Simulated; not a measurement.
The same path of AlFH2 (4 atoms, charge 0, multiplicity 1) was run twice with different band settings. Lost on the way: Al1–F2, Al1–H3. Made: F2–H3.

Theory: RKS PBE-D4/def2-TZVP.

Relaxed end points:

```xyz
4
Properties=species:S:1:pos:R:3
Al 0.402 0.000 0.173
F 0.444 0.000 1.841
H 1.798 0.000 -0.578
H -1.032 0.000 -0.505
```

```xyz
4
Properties=species:S:1:pos:R:3
Al 0.062 0.000 -0.872
F 1.168 0.000 1.361
H 1.870 0.000 0.718
H -1.488 0.000 -0.276
```

Common settings: movable images 5; climbing image yes; spring 5.0 eV/Å²; optimiser quadratic models (default); start path through a guess of the saddle point; iteration limit 60; end points relaxed.

| run | force threshold |
| --- | --- |
| 1 | 0.05 eV/Å |
| 2 | 0.2 eV/Å |

Task: What does each run give, and how far can it be trusted?

Result: Run 1: converged after 7 iterations, highest image 3.075 eV above the first end. Neighbouring images differ by up to 1.3 eV, so the band resolves the path poorly. A vibrational analysis at the climbing image gives one clearly imaginary mode, 996i cm⁻¹: a first-order saddle point.
Run 2: converged after 6 iterations, highest image 3.075 eV above the first end. The threshold of 0.2 eV/Å is loose, so the images may lie well off the minimum-energy path. Neighbouring images differ by up to 1.3 eV, so the band resolves the path poorly. Another band between the same ends (5 images) ends at a top of the same energy, where a vibrational analysis finds 1 clearly imaginary mode.
The orbitals stay closed-shell, which can raise the energy where a bond breaks towards radicals; this wasn't checked here.

Wall times: PBE-D4/def2-TZVP relaxation (2 runs, 4 atoms), 7.2 to 13 s each; PBE-D4/def2-TZVP vibrational analysis, 11 s; PBE-D4/def2-TZVP path search (2 runs, 4 atoms), 36 to 41 s each. They ran on one thread of Arm Neoverse V1. Launch command: `dft run input.yaml --threads 1 --pin off --max-ram 2048MiB --backend cpu --events-out ev --progress --plain --runs-dir out`. Each time covers all that its run computed. The hosts were shared, and the program was a development build.
